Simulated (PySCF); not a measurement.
PySCF input file for CH3, SMILES [CH3] (connectivity only; charge and spin as stated), charge +1, multiplicity 1, M06-2X/def2-TZVPD. Coordinates come from a B3LYP-D3(BJ)/def2-TZVPD optimisation. The spin state was assumed, not searched. The isomer is the one that the SMILES or the coordinates give; other isomers of the formula were not compared.

```python
import numpy as np
from pyscf import gto, scf, dft, lo
from pyscf.data import radii
from pyscf.prop.polarizability import rks as pol

mol = gto.M(
    atom='''
    C    -0.00000000    0.00000000    0.00000000
    H     1.09179165    0.00000000    0.00000000
    H    -0.54589582   -0.94551930    0.00000000
    H    -0.54589582    0.94551930    0.00000000
    ''',
    basis='def2-TZVPD',
    charge=1,
    spin=0,
    symmetry=True,
    max_memory=1600,
    verbose=4,
)
mf = dft.RKS(mol, xc='m06-2x').density_fit(auxbasis='def2-universal-jkfit')
mf.grids.level = 4
mf.conv_tol = 1e-10
mf.max_cycle = 100
mf.kernel()
mf.analyze()

# [left out here: the lines that compute and print the populations, bond orders and multipoles]
```

Program output:

```
PySCF version 2.14.0

[INPUT] verbose = 4
[INPUT] num. atoms = 4
[INPUT] num. electrons = 8
[INPUT] charge = 1
[INPUT] spin (= nelec alpha-beta = 2S) = 0
[INPUT] symmetry True subgroup None
[INPUT] Mole.unit = angstrom
[INPUT] Symbol           X                Y                Z      unit          X                Y                Z       unit  Magmom
[INPUT]  1 C      0.000000000000   0.000000000000   0.000000000000 AA    0.000000000000   0.000000000000   0.000000000000 Bohr   0.0
[INPUT]  2 H      1.091791650000   0.000000000000   0.000000000000 AA    2.063187203587   0.000000000000   0.000000000000 Bohr   0.0
[INPUT]  3 H     -0.545895820000  -0.945519300000   0.000000000000 AA   -1.031593592345  -1.786772522490   0.000000000000 Bohr   0.0
[INPUT]  4 H     -0.545895820000   0.945519300000   0.000000000000 AA   -1.031593592345   1.786772522490   0.000000000000 Bohr   0.0

nuclear repulsion = 9.56386839291896
point group symmetry = D3h, use subgroup C2v
symmetry origin: [2.09969568e-09 0.00000000e+00 0.00000000e+00]
symmetry axis x: [0. 1. 0.]
symmetry axis y: [0. 0. 1.]
symmetry axis z: [1. 0. 0.]
num. orbitals of irrep A1 = 29
num. orbitals of irrep A2 = 6
num. orbitals of irrep B1 = 17
num. orbitals of irrep B2 = 12
number of shells = 28
number of NR pGTOs = 85
number of NR cGTOs = 64
basis = def2-TZVPD
ecp = {}


[settings echo left out]
init E= -39.6268743290053
HOMO (A1) = -0.461109744726073  LUMO (B2) = -0.182519981129963  gap/eV = 7.58081
cycle= 1 E= -39.4261511760073  delta_E= 0.201  |g|= 0.339  |ddm|= 1.05
HOMO (A1) = -0.925108987513536  LUMO (B2) = -0.512498797713028  gap/eV = 11.22770
cycle= 2 E= -39.4567961600921  delta_E= -0.0306  |g|= 0.205  |ddm|= 0.367
HOMO (A1) = -0.857767526159467  LUMO (B2) = -0.427414153634119  gap/eV = 11.71051
cycle= 3 E= -39.466546363617  delta_E= -0.00975  |g|= 0.00976  |ddm|= 0.14
HOMO (B1) = -0.851265688366983  LUMO (B2) = -0.420603243170919  gap/eV = 11.71892
cycle= 4 E= -39.466574081127  delta_E= -2.77e-05  |g|= 0.00114  |ddm|= 0.0381
HOMO (B1) = -0.851570906028681  LUMO (B2) = -0.420837862720007  gap/eV = 11.72084
cycle= 5 E= -39.466574524266  delta_E= -4.43e-07  |g|= 9.66e-05  |ddm|= 0.00198
HOMO (B1) = -0.851579422953648  LUMO (B2) = -0.420832402478649  gap/eV = 11.72122
cycle= 6 E= -39.4665745274166  delta_E= -3.15e-09  |g|= 5.44e-06  |ddm|= 0.000176
HOMO (B1) = -0.851580549138059  LUMO (B2) = -0.420833397227615  gap/eV = 11.72123
cycle= 7 E= -39.4665745274263  delta_E= -9.73e-12  |g|= 4.26e-07  |ddm|= 7.95e-06
HOMO (B1) = -0.851580659653608  LUMO (B2) = -0.420833482341063  gap/eV = 11.72123
Extra cycle  E= -39.4665745274263  delta_E= 7.11e-15  |g|= 7.57e-08  |ddm|= 1.62e-06
converged SCF energy = -39.4665745274263
**** SCF Summaries ****
Total Energy =                         -39.466574527426324
Nuclear Repulsion Energy =               9.563868392918963
One-electron Energy =                  -67.976504305977727
Two-electron Energy =                   18.946061385632440
Two-electron Coulomb Energy =           25.096559195057537
DFT Exchange-Correlation Energy =       -6.150497809425099
HOMO-LUMO gap [eV] =                    11.721227718877024
Wave-function symmetry = A1
occupancy for each irrep:     A1   A2   B1   B2
                               3    0    1    0
**** MO energy ****
MO #1 (A1 #1), energy= -10.9984914723195 occ= 2
MO #2 (A1 #2), energy= -1.13349026887573 occ= 2
MO #3 (A1 #3), energy= -0.85158182208724 occ= 2
MO #4 (B1 #1), energy= -0.851580659653608 occ= 2
MO #5 (B2 #1), energy= -0.420833482341063 occ= 0
MO #6 (A1 #4), energy= -0.182722291450215 occ= 0
MO #7 (B1 #2), energy= -0.108756172255866 occ= 0
MO #8 (A1 #5), energy= -0.108754588511967 occ= 0
MO #9 (A1 #6), energy= -0.0804296432844536 occ= 0
MO #10 (B1 #3), energy= -0.0804295068466017 occ= 0
MO #11 (A1 #7), energy= -0.0772310061336448 occ= 0
MO #12 (B2 #2), energy= -0.0436859706725751 occ= 0
MO #13 (A2 #1), energy= -0.0309721149507064 occ= 0
MO #14 (B2 #3), energy= -0.0309718492983726 occ= 0
MO #15 (A1 #8), energy= 0.037007891949667 occ= 0
MO #16 (B1 #4), energy= 0.0814502923077947 occ= 0
MO #17 (A1 #9), energy= 0.0814562133867593 occ= 0
MO #18 (B1 #5), energy= 0.0969244001625857 occ= 0
MO #19 (A1 #10), energy= 0.100270947054101 occ= 0
MO #20 (B2 #4), energy= 0.122169077198021 occ= 0
MO #21 (A2 #2), energy= 0.122169079637199 occ= 0
MO #22 (B2 #5), energy= 0.188954304344223 occ= 0
MO #23 (A1 #11), energy= 0.21187236180898 occ= 0
MO #24 (B1 #6), energy= 0.211872672590415 occ= 0
MO #25 (A1 #12), energy= 0.213349289927534 occ= 0
MO #26 (A1 #13), energy= 0.226319335263827 occ= 0
MO #27 (B1 #7), energy= 0.226319946510614 occ= 0
MO #28 (A1 #14), energy= 0.464026948251006 occ= 0
MO #29 (B1 #8), energy= 0.482919714605173 occ= 0
MO #30 (A1 #15), energy= 0.482930171353853 occ= 0
MO #31 (A2 #3), energy= 0.516057767785098 occ= 0
MO #32 (B2 #6), energy= 0.516067769801452 occ= 0
MO #33 (A1 #16), energy= 0.668245092013603 occ= 0
MO #34 (B1 #9), energy= 0.668253211224239 occ= 0
MO #35 (A1 #17), energy= 0.71885367687532 occ= 0
MO #36 (B2 #7), energy= 1.12935328089743 occ= 0
MO #37 (B1 #10), energy= 1.29824523775531 occ= 0
MO #38 (A1 #18), energy= 1.32297979303889 occ= 0
MO #39 (B1 #11), energy= 1.47288526458235 occ= 0
MO #40 (A1 #19), energy= 1.47288920009203 occ= 0
MO #41 (B2 #8), energy= 1.57075427736492 occ= 0
MO #42 (A2 #4), energy= 1.62439064792159 occ= 0
MO #43 (B2 #9), energy= 1.62446294206005 occ= 0
MO #44 (A1 #20), energy= 1.88340886713119 occ= 0
MO #45 (B1 #12), energy= 1.88342703825359 occ= 0
MO #46 (A1 #21), energy= 1.89764055448578 occ= 0
MO #47 (A1 #22), energy= 2.15045371053339 occ= 0
MO #48 (B1 #13), energy= 2.15051518157097 occ= 0
MO #49 (B1 #14), energy= 2.31951640088529 occ= 0
MO #50 (A1 #23), energy= 2.31963655513666 occ= 0
MO #51 (A1 #24), energy= 2.3582874585469 occ= 0
MO #52 (B2 #10), energy= 2.70438321539438 occ= 0
MO #53 (A2 #5), energy= 2.70438493894308 occ= 0
MO #54 (B2 #11), energy= 2.7724282246752 occ= 0
MO #55 (B2 #12), energy= 2.79061170075334 occ= 0
MO #56 (A2 #6), energy= 2.79062073612142 occ= 0
MO #57 (B1 #15), energy= 2.949787535029 occ= 0
MO #58 (A1 #25), energy= 2.94983120391776 occ= 0
MO #59 (A1 #26), energy= 3.20398520541544 occ= 0
MO #60 (B1 #16), energy= 3.31265434633744 occ= 0
MO #61 (B1 #17), energy= 3.86843240937426 occ= 0
MO #62 (A1 #27), energy= 3.86874351831162 occ= 0
MO #63 (A1 #28), energy= 4.33414142917233 occ= 0
MO #64 (A1 #29), energy= 21.749754706292 occ= 0
 ** Mulliken pop on meta-lowdin orthogonal AOs  **
 ** Mulliken pop  **
pop of  0 C 1s            1.99995
pop of  0 C 2s            1.20572
pop of  0 C 3s            0.00611
pop of  0 C 4s            0.00124
pop of  0 C 5s            0.00001
pop of  0 C 6s            0.00005
pop of  0 C 2px           1.24352
pop of  0 C 2py           1.24351
pop of  0 C 2pz           0.00000
pop of  0 C 3px           0.00825
pop of  0 C 3py           0.00825
pop of  0 C 3pz           0.00000
pop of  0 C 4px           0.00086
pop of  0 C 4py           0.00086
pop of  0 C 4pz           0.00000
pop of  0 C 3dxy          0.00363
pop of  0 C 3dyz          0.00000
pop of  0 C 3dz^2         0.00279
pop of  0 C 3dxz          0.00000
pop of  0 C 3dx2-y2       0.00363
pop of  0 C 4dxy          0.00034
pop of  0 C 4dyz          0.00000
pop of  0 C 4dz^2         0.00000
pop of  0 C 4dxz          0.00000
pop of  0 C 4dx2-y2       0.00034
pop of  0 C 5dxy          0.00054
pop of  0 C 5dyz          0.00000
pop of  0 C 5dz^2         0.00020
pop of  0 C 5dxz          0.00000
pop of  0 C 5dx2-y2       0.00054
pop of  0 C 4f-3          0.00000
pop of  0 C 4f-2          0.00000
pop of  0 C 4f-1          0.00032
pop of  0 C 4f+0          0.00000
pop of  0 C 4f+1          0.00032
pop of  0 C 4f+2          0.00000
pop of  0 C 4f+3          0.00183
pop of  1 H 1s            0.73394
pop of  1 H 2s            0.01045
pop of  1 H 3s            0.00515
pop of  1 H 2px           0.00242
pop of  1 H 2py           0.00124
pop of  1 H 2pz           0.00000
pop of  1 H 3px           0.00045
pop of  1 H 3py           0.00207
pop of  1 H 3pz           0.00000
pop of  2 H 1s            0.73396
pop of  2 H 2s            0.01045
pop of  2 H 3s            0.00515
pop of  2 H 2px           0.00154
pop of  2 H 2py           0.00213
pop of  2 H 2pz           0.00000
pop of  2 H 3px           0.00167
pop of  2 H 3py           0.00086
pop of  2 H 3pz           0.00000
pop of  3 H 1s            0.73396
pop of  3 H 2s            0.01045
pop of  3 H 3s            0.00515
pop of  3 H 2px           0.00154
pop of  3 H 2py           0.00213
pop of  3 H 2pz           0.00000
pop of  3 H 3px           0.00167
pop of  3 H 3py           0.00086
pop of  3 H 3pz           0.00000
 [note: PySCF takes these on meta-Lowdin orbitals]
 ** Mulliken atomic charges  **
charge of    0C =      0.26722
charge of    1H =      0.24427
charge of    2H =      0.24426
charge of    3H =      0.24426

WARN: System has nonzero charge 1; the dipole moment is origin-dependent.
Location of origin: [0. 0. 0.]

Dipole moment(X, Y, Z, Debye):  0.00006, -0.00000, -0.00000
Mulliken charges [0.0739 0.3087 0.3087 0.3087] spin [0. 0. 0. 0.]
lowdin charges [0.6722 0.1093 0.1093 0.1093] spin [0. 0. 0. 0.]
meta_lowdin charges [0.2672 0.2443 0.2443 0.2443] spin [0. 0. 0. 0.]
IAO charges [0.1529 0.2824 0.2824 0.2824] spin [0. 0. 0. 0.]
bond order C1-H2: Mayer 0.898, Wiberg (Lowdin) 0.982
bond order C1-H3: Mayer 0.898, Wiberg (Lowdin) 0.982
bond order H2-H3: Mayer 0.022, Wiberg (Lowdin) 0.116
bond order C1-H4: Mayer 0.898, Wiberg (Lowdin) 0.982
bond order H2-H4: Mayer 0.022, Wiberg (Lowdin) 0.116
bond order H3-H4: Mayer 0.022, Wiberg (Lowdin) 0.116
dipole / D [ 0.0001 -0.     -0.    ] traceless quadrupole (Buckingham) / D A [[ 0.5198  0.     -0.    ]
 [ 0.      0.5196  0.    ]
 [-0.      0.     -1.0393]]
ESP charges [0.4486 0.1859 0.1827 0.1827]
Isotropic polarizability 8.93600911066
Polarizability anisotropy 2.99587235413
```

Self-consistency was reached.
